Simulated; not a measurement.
in.yaml

```yaml
crystal:
  periodic: [false, false, false]
  atoms:
    - {symbol: C, position_ang: [0.000000, 1.543367, -1.623545]}
    - {symbol: H, position_ang: [0.000000, 1.243367, -1.673545]}
    - {symbol: H, position_ang: [0.000000, -0.040235, 1.193623]}
    - {symbol: H, position_ang: [0.000000, -0.723694, -0.839324]}
basis:
  gaussian: {orbitals: def2-TZVP}
total_charge: 1
magnetization: {spin_polarized: true, initial_magnetization: 2}
hamiltonian: {xc: hf}
scf: {lower_state_search: off}
output: {orbitals: {seedname: orbitals}}
```

```sh
$ dft run in.yaml --threads 1 --pin off --events-out ev --progress --plain --max-ram 2393MiB
```

Q: What does the program do with this input?

A: Converged. The input was made wrong on purpose (atoms on top of each other), so the run isn't a sound calculation of what was asked.
```
these checks for a lower state are left out or cut short: stability, starts, cluster_reference, orbital_swaps, neighbouring_geometries, increment
365 factors; their error is unknown
mean field evaluation 1: about -944.1908 eV, gradient 4.5e1 eV
mean field evaluation 2: about -925.3654 eV, gradient 6.0e1 eV
mean field evaluation 4: about -962.9796 eV, gradient 6.4e0 eV
mean field evaluation 8: about -964.0213 eV, gradient 7.3e-1 eV
mean field evaluation 16: about -964.2260 eV, gradient 3.0e-1 eV
mean field -964.24518816 eV, -35.4353570760 hartree, gradient 2.4e-6 eV, S^2 2.550650; 0 other end points of the search recorded, 0 dependent functions left out
reference -964.24518816 eV, -35.4353570760 hartree; 5, 3 occupied and 44, 46 virtual orbitals, 365 factors
Total energy: -964.24518816 eV, -35.4353570760 hartree
Checks for a lower state left out: stability, starts, cluster_reference, orbital_swaps, neighbouring_geometries, increment
```

Time and hardware: the run behind this (4 atoms in its input) took 0.12 s (wall time) on one thread of Arm Neoverse V1. The host was shared, and the program was a development build.
